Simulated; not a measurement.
**Isomers**

Structures of C4H5 (charge -1), closed shell, relaxed at PBE0-D4/def2-TZVPD (vibrations not checked; lower isomers may exist, and structures with a doubtful reference or unclear bonds are left out). Basis: def2-TZVPPD; cores frozen in the correlated methods. B3LYP uses VWN-RPA correlation.

(1) Rank them by CCSD(T) energy, lowest first, and give each one's height above the lowest. Links in brackets join atoms within 1.22 times the sum of their covalent radii (1.1 for two metals). (To be estimated.)
A.
C₄H₅ ([CH]1[CH][CH2][CH]1), total charge -1
```
9
angstrom
C -0.7929 0.8936 -0.3448
C 0.6980 0.6411 -0.0869
C 0.3117 -0.8159 0.1989
C -1.0239 -0.4632 -0.0619
H -1.3761 1.7618 -0.0251
H 1.3595 0.7876 -0.9560
H 1.1241 1.1927 0.7666
H 0.8503 -1.7113 -0.1244
H -1.9456 -1.0542 -0.0486
```
B.
C₄H₅ ([CH3][C]1[C][CH2]1), total charge -1
```
9
angstrom
C -0.2489 1.4055 -0.6138
C 0.1779 0.1508 0.0354
C 1.1320 -0.5041 0.6591
C -0.2914 -1.1914 0.3658
H -0.5218 1.2532 -1.6691
H 0.5555 2.1539 -0.5798
H -1.1350 1.8420 -0.1283
H -0.9808 -1.3767 1.2043
H -0.3564 -1.9881 -0.3918
```
C.
C₄H₅ ([CH2][C]1[CH][CH2]1), total charge -1
```
9
angstrom
C -0.2186 1.2634 -0.8773
C 0.0286 0.3221 0.0684
C 0.6557 -0.2225 1.1595
C -0.2926 -1.0980 0.3754
H -1.0014 1.1210 -1.6170
H 0.3157 2.2117 -0.8917
H 1.7155 -0.3764 1.3381
H -1.2510 -1.3924 0.8224
H 0.0481 -1.8289 -0.3778
```
D.
C₄H₅ ([CH3][C]1[CH][CH]1), total charge -1
```
9
angstrom
C 0.6759 0.6758 -0.8477
C -0.1231 -0.1386 0.0788
C -1.1429 -0.1870 0.8767
C 0.0256 -1.2239 1.1221
H 1.6350 0.9094 -0.3544
H 0.1820 1.6131 -1.1359
H 0.9315 0.1245 -1.7613
H -1.9072 0.4295 1.3373
H -0.2768 -2.2029 0.6845
```

(2) Do PBE-D4, r2SCAN-D4, PBE0-D4, B3LYP-D4, wB97M-V, HF, MP2 give the same order? (Judge from chemistry; the calculation decides.)

The T1 diagnostic stays at or below 0.016. The highest PBE0 orbital of the anion lies well above zero, so the extra electron may be unbound in the gas phase. The restricted Hartree–Fock reference is unstable towards an unrestricted one at one or more of these structures.

For scale, one of the runs: CCSD(T)/def2-TZVPPD, 233 basis functions, launched by `dft run in.yaml --threads 2 --pin off --events-out ev --progress --plain --max-ram 4352MiB`. Hardware: 2 CPU threads of an Arm Neoverse V2, shared host. Wall time 9.1 min; peak host memory 1.8 GiB.

Answers

(1) By the calculation: C (0.000 eV), A (0.064 eV), B (0.225 eV), D (1.721 eV). Heights count from the lowest.

(2) The calculation gives: Lowest first: HF C < B < A < D. The others agree with CCSD(T).
